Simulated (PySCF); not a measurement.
Isomers of C4H5NO. Level of theory: PySCF 2.14.0, density-fitted response routines, TDDFT CAM-B3LYP/def2-SVPD, vertical, gas phase, core orbitals frozen in the response. Geometries: GFN2-xTB; one conformer of each isolated species. Triplets are in the Tamm–Dancoff approximation. 'Strongest' means the level of largest summed f among the lowest 8 singlets; it needn't be the same kind of state in each.

Question: Rank by computed HOMO energy, lowest first.
A. `Nc1ccoc1`
B. `C[C@H](C#N)C=O`
C. `C[C@]1(C#N)OC1`
D. `CC1=CC=NO1`
E. `C1[C@H](O1)CC#N`
F. `C(C1COC1)#N`
G. `Cc1ccon1`

Answer: C (-10.34 eV), E (-10.06 eV), B (-9.74 eV), F (-9.48 eV), G (-9.08 eV), D (-8.75 eV), A (-7.10 eV).

```json
{"SMILES": "C[C@@]1(C#N)CO1", "HOMO (eV)": "-10.34", "α (au)": "52.4", "T1 (eV)": "6.17", "gap (eV)": "11.40", "f (strongest)": "0.03", "f (S1)": "0.015", "S1 mainly": "H→L+1 (27%)"}
{"SMILES": "N#CC[C@@H]1CO1", "HOMO (eV)": "-10.06", "α (au)": "51.7", "T1 (eV)": "6.51", "gap (eV)": "11.12", "f (strongest)": "0.03", "f (S1)": "0.001", "S1 mainly": "H-2→L+3 (17%)"}
{"SMILES": "C[C@H](C#N)C=O", "HOMO (eV)": "-9.74", "α (au)": "53.4", "T1 (eV)": "3.66", "gap (eV)": "9.24", "f (strongest)": "0.04", "f (S1)": "0.000", "S1 mainly": "H→L (94%)"}
{"SMILES": "N#CC1COC1", "HOMO (eV)": "-9.48", "α (au)": "51.4", "T1 (eV)": "6.39", "gap (eV)": "10.40", "f (strongest)": "0.01", "f (S1)": "0.001", "S1 mainly": "H→L+2 (47%)"}
{"SMILES": "Cc1ccon1", "HOMO (eV)": "-9.08", "α (au)": "53.8", "T1 (eV)": "4.39", "gap (eV)": "9.87", "f (strongest)": "0.25", "f (S1)": "0.005", "S1 mainly": "H-2→L (94%)"}
{"SMILES": "Cc1ccno1", "HOMO (eV)": "-8.75", "α (au)": "54.3", "T1 (eV)": "4.23", "gap (eV)": "9.54", "f (strongest)": "0.33", "f (S1)": "0.190", "S1 mainly": "H→L (93%)"}
{"SMILES": "Nc1ccoc1", "HOMO (eV)": "-7.10", "α (au)": "55.9", "T1 (eV)": "3.79", "gap (eV)": "8.47", "f (strongest)": "0.08", "f (S1)": "0.003", "S1 mainly": "H→L (90%)"}
```

H and L stand for HOMO and LUMO.

- `C[C@@]1(C#N)CO1`: Löwdin shares by element: HOMO oxygen 49%, carbon 20% or more, nitrogen 12% (atoms not listed hold the other 19%); LUMO carbon 48% or more, hydrogen 11% or more (atoms not listed hold the other 41%).
- `N#CC[C@@H]1CO1`: Löwdin shares by element: HOMO oxygen 63%, carbon 20% or more (atoms not listed hold the other 16%); LUMO carbon 50% or more, hydrogen 10% or more (atoms not listed hold the other 40%).
- `C[C@H](C#N)C=O`: S1 has the pattern of n→π* at C=O.
- `N#CC1COC1`: Löwdin shares by element: HOMO oxygen 59%, carbon 19% or more, hydrogen 5% or more (atoms not listed hold the other 16%); LUMO carbon 40% or more, hydrogen 16% or more (atoms not listed hold the other 44%).
- `Cc1ccon1`: Löwdin shares by element: HOMO carbon 59% or more, nitrogen 28%; LUMO carbon 40% or more, nitrogen 19%, oxygen 18% (atoms not listed hold the other 23%).
- `Cc1ccno1`: Löwdin shares by element: HOMO carbon 57% or more, nitrogen 26% (atoms not listed hold the other 17%); LUMO carbon 37% or more, nitrogen 22%, oxygen 16% (atoms not listed hold the other 26%).
- `Nc1ccoc1`: Löwdin shares by element: HOMO carbon 58% or more, nitrogen 22% (atoms not listed hold the other 19%); LUMO hydrogen 32% or more, nitrogen 15%, carbon 13% or more (atoms not listed hold the other 40%).

Time and hardware: 7 timed runs behind this (TDDFT CAM-B3LYP/def2-SVPD; inputs of 11 atoms) took 18 to 36 s of wall time each (median 22 s), on one thread of Intel Xeon Platinum 8375C (where recorded). Some hosts were shared, so the times are rough.
